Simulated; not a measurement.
Start from `CC(Cl)=C=O` and change one atom or group to get `CC(=C=O)CCl`.

PBE0-D4/def2-TZVP geometries, multiplicity 1. Each molecule was computed in one conformer, which needn't be the lowest.

```
                                      property  `CC(Cl)=C=O`
             HOMO energy (PBE/def2-TZVPP) / eV         -5.34
size of the dipole moment (PBE/def2-TZVPP) / D          1.75
          HOMO–LUMO gap (PBE0/def2-TZVPP) / eV          4.85
         HOMO–LUMO gap (B3LYP/def2-TZVPP) / eV          4.41
       HOMO–LUMO gap (ωB97M-V/def2-TZVPP) / eV          9.34
           HOMO–LUMO gap (PBE/def2-TZVPP) / eV          2.52
```

(1) What does the change do to each property? (An estimate is asked.)

Results:

(1) The calculation gave: 
| property | `CC(=C=O)CCl` | shift |
| --- | --- | --- |
| HOMO energy (PBE/def2-TZVPP) / eV | -5.65 | -0.31 |
| size of the dipole moment (PBE/def2-TZVPP) / D | 1.85 | 0.10 |
| HOMO–LUMO gap (PBE0/def2-TZVPP) / eV | 5.68 | 0.83 |
| HOMO–LUMO gap (B3LYP/def2-TZVPP) / eV | 5.21 | 0.80 |
| HOMO–LUMO gap (ωB97M-V/def2-TZVPP) / eV | 10.12 | 0.78 |
| HOMO–LUMO gap (PBE/def2-TZVPP) / eV | 3.36 | 0.84 |

With PBE0 the HOMO falls by 0.25 eV and the LUMO rises by 0.58 eV, so the gap widens by about 0.83 eV. PBE moves the HOMO by -0.31 eV and ωB97M-V by -0.22 eV. Dipoles are sizes alone; their direction can turn.

B3LYP here is the variant with VWN-RPA as its local correlation; programs differ in this.

Positive LUMOs are unbound, so they and the gaps depend on the basis.

Wall-clock times of runs on species here (8 to 11 atoms): PBE0-D4/def2-TZVPP single point (2 runs), 2.6 to 3.3 s each on 2 to 4 threads; B97M-V/def2-TZVPP single point, 9 s on 2 threads; PBE0-D4/def2-TZVP relaxation (2 runs), 27 to 31 s each on 2 to 4 threads; PBE0-D4/def2-TZVP vibrational analysis, 1.9 min on 2 threads. They ran on Arm Neoverse V1 or Arm Neoverse V2. The hosts were shared, so the times are rough. The program was a development build.
